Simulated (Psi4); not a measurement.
# UB2PLYP/cc-pVTZ (density fitting for correlation) run of BN (SMILES B#N)

Aim: the vertical ionisation energy of BN at UB2PLYP/cc-pVTZ (density fitting for correlation), from 2 runs. 

The calculation is run with Psi4 1.11.

10 further runs of the same task are left out: 8 that didn't finish, 2 set aside as unsound or not needed.

## 1. The structure to begin with

BN: 2 atoms, total charge 0, spin state triplet. SMILES: `B#N`. The shape is that of a PBE0-D4/def2-TZVP optimisation.

Bond lengths: B1–N2 1.315 Å.

## 2. A single-point energy at UB2PLYP/cc-pVTZ (density fitting for correlation)

The input, job.in:

```
memory 2200 MB

molecule {
  0 3
  B      0.00000000     0.00000000    -0.04444636
  N      0.00000000     0.00000000     2.44143167
  units au
  symmetry c1
  no_reorient
  no_com
}

set {
  basis cc-pVTZ
  reference uks
  puream true
  e_convergence 1e-09
  d_convergence 1e-08
  scf_type pk
  dft_radial_points 99
  dft_spherical_points 590
  num_frozen_docc 2
  maxiter 100
}

result, w = energy('b2plyp', return_wfn=True)
```

Command:

```sh
$ psi4 -i job.in -o job.out -n 1
```

job.out:

```text
Psi4 1.11 release

   => Loading Basis Set <=

    Name: CC-PVTZ
    Role: ORBITAL
    Keyword: BASIS

         ---------------------------------------------------------
                                   SCF
                              UKS Reference
                        1 Threads,   2098 MiB Core
         ---------------------------------------------------------

  ==> Geometry <==

    Molecular point group: c1
    Full point group: C_inf_v

    Geometry (in Bohr), charge = 0, multiplicity = 3:

       Center              X                  Y                   Z               Mass
    ------------   -----------------  -----------------  -----------------  -----------------
         B            0.000000000000     0.000000000000    -0.044446360000    11.009305360000
         N            0.000000000000     0.000000000000     2.441431670000    14.003074004430

  Running in c1 symmetry.

  Rotational constants: A = ************  B =      0.72106  C =      0.72106 [cm^-1]
  Rotational constants: A = ************  B =  21616.69295  C =  21616.69295 [MHz]
  Nuclear repulsion =   14.079532293062666

  Charge       = 0
  Multiplicity = 3
  Electrons    = 12
  Nalpha       = 7
  Nbeta        = 5

  ==> Algorithm <==

  SCF Algorithm Type is PK.
  DIIS enabled.
  MOM disabled.
  Fractional occupation disabled.
  Guess Type is SAD.
  Energy threshold   = 1.00e-09
  Density threshold  = 1.00e-08
  Integral threshold = 1.00e-12

  ==> Primary Basis <==

  Basis Set: CC-PVTZ
    Blend: CC-PVTZ
    Number of shells: 20
    Number of basis functions: 60
    Number of Cartesian functions: 70
    Spherical Harmonics?: true
    Max angular momentum: 3

  ==> DFT Potential <==

   => LibXC <=

    Version 7.1.2

   => Composite Functional: B2PLYP <=

    B2PLYP Double Hybrid Exchange-Correlation Functional

    Deriv               =              1
    GGA                 =           TRUE
    Meta                =          FALSE

    Exchange Hybrid     =           TRUE
    MP2 Hybrid          =           TRUE

   => Exchange Functionals <=

    0.4700     XC_GGA_X_B88

   => Exact (HF) Exchange <=

    0.5300               HF

   => Correlation Functionals <=

    0.7300     XC_GGA_C_LYP

   => MP2 Correlation <=

    0.2700       MP2

   => LibXC Density Thresholds  <==

    XC_GGA_C_LYP:  1.00E-14
    XC_GGA_X_B88:  1.00E-15

   => Molecular Quadrature <=

    Radial Scheme          =       TREUTLER
    Pruning Scheme         =           NONE
    Nuclear Scheme         =       TREUTLER

    Blocking Scheme        =         OCTREE
    BS radius alpha        =              1
    Pruning alpha          =              1
    Radial Points          =             99
    Spherical Points       =            590
    Total Points           =         112569
    Total Blocks           =            922
    Max Points             =            256
    Max Functions          =             60
    Weights Tolerance      =       1.00E-15

  ==> Integral Setup <==

  Using in-core PK algorithm.
   Calculation information:
      Number of atoms:                   2
      Number of AO shells:              20
      Number of primitives:             52
      Number of atomic orbitals:        70
      Number of basis functions:        60

      Integral cutoff                 1.00e-12
      Number of threads:                 1

  Performing in-core PK
  Using 3350730 doubles for integral storage.
  We computed 22155 shell quartets total.
  Whereas there are 22155 unique shell quartets.

  ==> DiskJK: Disk-Based J/K Matrices <==

    J tasked:                  Yes
    K tasked:                  Yes
    wK tasked:                  No
    Memory [MiB]:             1386
    Schwarz Cutoff:          1E-12

  Cached 100.0% of DFT collocation blocks in 0.183 [GiB].

  Minimum eigenvalue in the overlap matrix is 2.6629151246E-03.
  Reciprocal condition number of the overlap matrix is 6.5441850286E-04.
    Using symmetric orthogonalization.

  ==> Pre-Iterations <==

  SCF Guess: Superposition of Atomic Densities via on-the-fly atomic UHF (no occupation information).

   -------------------------
    Irrep   Nso     Nmo
   -------------------------
     A         60      60
   -------------------------
    Total      60      60
   -------------------------

  ==> Iterations <==

                        Total Energy        Delta E     RMS |[F,P]|

   @UKS iter SAD:   -78.48223424125607   -7.84822e+01   0.00000e+00
   @UKS iter   1:   -79.19073331718995   -7.08499e-01   7.81877e-03 DIIS/ADIIS
   @UKS iter   2:   -79.02159913840998    1.69134e-01   1.20543e-02 DIIS/ADIIS
   @UKS iter   3:   -79.29625403689738   -2.74655e-01   6.55368e-04 DIIS/ADIIS
   @UKS iter   4:   -79.29738348438380   -1.12945e-03   1.70666e-04 DIIS/ADIIS
   @UKS iter   5:   -79.29752890288886   -1.45419e-04   5.24636e-05 DIIS
   @UKS iter   6:   -79.29756228650298   -3.33836e-05   2.89754e-05 DIIS
   @UKS iter   7:   -79.29757457108842   -1.22846e-05   1.41687e-05 DIIS
   @UKS iter   8:   -79.29757840052969   -3.82944e-06   7.44308e-06 DIIS
   @UKS iter   9:   -79.29757958738986   -1.18686e-06   3.08709e-06 DIIS
   @UKS iter  10:   -79.29757982563244   -2.38243e-07   5.39955e-07 DIIS
   @UKS iter  11:   -79.29757983000439   -4.37196e-09   1.57645e-07 DIIS
   @UKS iter  12:   -79.29757983031909   -3.14699e-10   5.90462e-08 DIIS
   @UKS iter  13:   -79.29757983037557   -5.64739e-11   1.03421e-08 DIIS
   @UKS iter  14:   -79.29757983037673   -1.16529e-12   1.90183e-09 DIIS
  Energy and wave function converged.

  ==> Post-Iterations <==

   Electrons on quadrature grid:
      Nalpha   =    6.9999999928 ; deviation = -7.199e-09
      Nbeta    =    4.9999999926 ; deviation = -7.417e-09
      Ntotal   =   11.9999999854 ; deviation = -1.462e-08

   @Spin Contamination Metric:   6.228633816E-03
   @S^2 Expected:                2.000000000E+00
   @S^2 Observed:                2.006228634E+00
   @S   Expected:                1.000000000E+00
   @S   Observed:                1.000000000E+00

    Orbital Energies [Eh]
    ---------------------

    Alpha Occupied:

       1A    -14.883288     2A     -7.203937     3A     -0.971962
       4A     -0.484813     5A     -0.427635     6A     -0.394632
       7A     -0.374459

    Alpha Virtual:

       8A      0.013334     9A      0.036416    10A      0.135018
      11A      0.193644    12A      0.218218    13A      0.226620
      14A      0.425827    15A      0.429007    16A      0.436905
      17A      0.546685    18A      0.565752    19A      0.579461
      20A      0.586731    21A      0.617404    22A      0.920747
      23A      0.969330    24A      1.172723    25A      1.173499
      26A      1.305566    27A      1.313468    28A      1.326811
      29A      1.444365    30A      1.474183    31A      1.756927
      32A      1.757044    33A      1.793068    34A      1.848438
      35A      1.848549    36A      1.913259    37A      1.928352
      38A      1.947318    39A      1.948203    40A      2.205988
      41A      2.363875    42A      2.389091    43A      2.399187
      44A      3.245507    45A      3.290789    46A      3.482711
      47A      4.044417    48A      4.044585    49A      4.294810
      50A      4.294984    51A      4.671830    52A      4.686537
      53A      4.707450    54A      4.708082    55A      4.712691
      56A      5.122905    57A      5.157267    58A      5.282567
      59A      5.362236    60A      8.753350

    Beta Occupied:

       1A    -14.865160     2A     -7.183061     3A     -0.885676
       4A     -0.417780     5A     -0.357199

    Beta Virtual:

       6A     -0.114559     7A     -0.103901     8A      0.067702
       9A      0.106391    10A      0.147696    11A      0.244793
      12A      0.246128    13A      0.257084    14A      0.451986
      15A      0.453044    16A      0.484700    17A      0.562976
      18A      0.600450    19A      0.601948    20A      0.624125
      21A      0.652297    22A      0.946668    23A      1.009775
      24A      1.213921    25A      1.215703    26A      1.340959
      27A      1.341320    28A      1.362981    29A      1.490266
      30A      1.498742    31A      1.782428    32A      1.782953
      33A      1.847210    34A      1.886591    35A      1.888055
      36A      1.982746    37A      1.984734    38A      1.987918
      39A      1.991590    40A      2.254009    41A      2.407834
      42A      2.414308    43A      2.439394    44A      3.301594
      45A      3.317315    46A      3.514975    47A      4.085805
      48A      4.086619    49A      4.334444    50A      4.336572
      51A      4.719099    52A      4.730001    53A      4.740000
      54A      4.756343    55A      4.759905    56A      5.167413
      57A      5.170160    58A      5.310290    59A      5.382087
      60A      8.784804

    Final Occupation by Irrep:
              A
    DOCC [     5 ]
    SOCC [     2 ]
    NA   [     7 ]
    NB   [     5 ]

  @UKS Final Energy:   -79.29757983037673

   => Energetics <=

    Nuclear Repulsion Energy =             14.0795322930626661
    One-Electron Energy =                -134.5687448922917611
    Two-Electron Energy =                  46.3706298997391926
    DFT Exchange-Correlation Energy =      -5.1789971308868337
    Empirical Dispersion Energy =           0.0000000000000000
    VV10 Nonlocal Energy =                  0.0000000000000000
    Total Energy =                        -79.2975798303767334

  UHF NO Occupations:
  HONO-2 :    5  A 1.9984210
  HONO-1 :    6  A 1.0000000
  HONO-0 :    7  A 1.0000000
  LUNO+0 :    8  A 0.0015790
  LUNO+1 :    9  A 0.0007787
  LUNO+2 :   10  A 0.0007576
  LUNO+3 :   11  A 0.0000005

Computation Completed

Properties will be evaluated at   0.000000,   0.000000,   0.000000 [a0]

Properties computed using the SCF density matrix

 Multipole Moments:

 ------------------------------------------------------------------------------------
     Multipole            Electronic (a.u.)      Nuclear  (a.u.)        Total (a.u.)
 ------------------------------------------------------------------------------------

 L = 1.  Multiply by 2.5417464519 to convert [e a0] to [Debye]
 Dipole X            :         -0.0000000            0.0000000           -0.0000000
 Dipole Y            :          0.0000000            0.0000000            0.0000000
 Dipole Z            :        -17.8055745           16.8677899           -0.9377846
 Magnitude           :                                                    0.9377846

 ------------------------------------------------------------------------------------

	total time  =         14 seconds =       0.23 minutes

   => Loading Basis Set <=

    Name: (CC-PVTZ AUX)
    Role: RIFIT
    Keyword: DF_BASIS_MP2

	 --------------------------------------------------------
	                          DF-MP2
	      2nd-Order Density-Fitted Moller-Plesset Theory
	              UMP2 Wavefunction,   1 Threads

	 --------------------------------------------------------

	 --------------------------------------------------------
	                 NBF =    60, NAUX =   162
	 --------------------------------------------------------
	   CLASS    FOCC     OCC    AOCC    AVIR     VIR    FVIR
	   ALPHA       2       7       5      53      53       0
	    BETA       2       5       3      55      55       0
	 --------------------------------------------------------

	-----------------------------------------------------------
	 ==================> DF-MP2 Energies <====================
	-----------------------------------------------------------
	 Reference Energy          =     -79.2975798303767334 [Eh]
	 Singles Energy            =      -0.0000000000000000 [Eh]
	 Same-Spin Energy          =      -0.0728466681304607 [Eh]
	 Opposite-Spin Energy      =      -0.2113059909404895 [Eh]
	 Correlation Energy        =      -0.2841526590709502 [Eh]
	 Total Energy              =     -79.5817324894476883 [Eh]
	-----------------------------------------------------------
	 ================> DF-SCS-MP2 Energies <==================
	-----------------------------------------------------------
	 SCS Same-Spin Scale       =       0.3333333333333333 [-]
	 SCS Opposite-Spin Scale   =       1.2000000000000000 [-]
	 SCS Same-Spin Energy      =      -0.0242822227101536 [Eh]
	 SCS Opposite-Spin Energy  =      -0.2535671891285874 [Eh]
	 SCS Correlation Energy    =      -0.2778494118387410 [Eh]
	 SCS Total Energy          =     -79.5754292422154776 [Eh]
	-----------------------------------------------------------

    B2PLYP Energy Summary
    ---------------------
    DFT Reference Energy                  =   -79.2975798303767334
    Scaled MP2 Correlation                =    -0.0767212179491566
    @Final double-hybrid DFT total energy =   -79.3743010483258900

	total time  =          0 seconds =       0.00 minutes

    Psi4 run time: 0:00:14.19
```

It took 19 s on 1 thread of Intel Xeon at 2.50GHz (Skylake/Cascade Lake), shared host; peak memory 0.44 GiB.

[end of part 1 of 2]
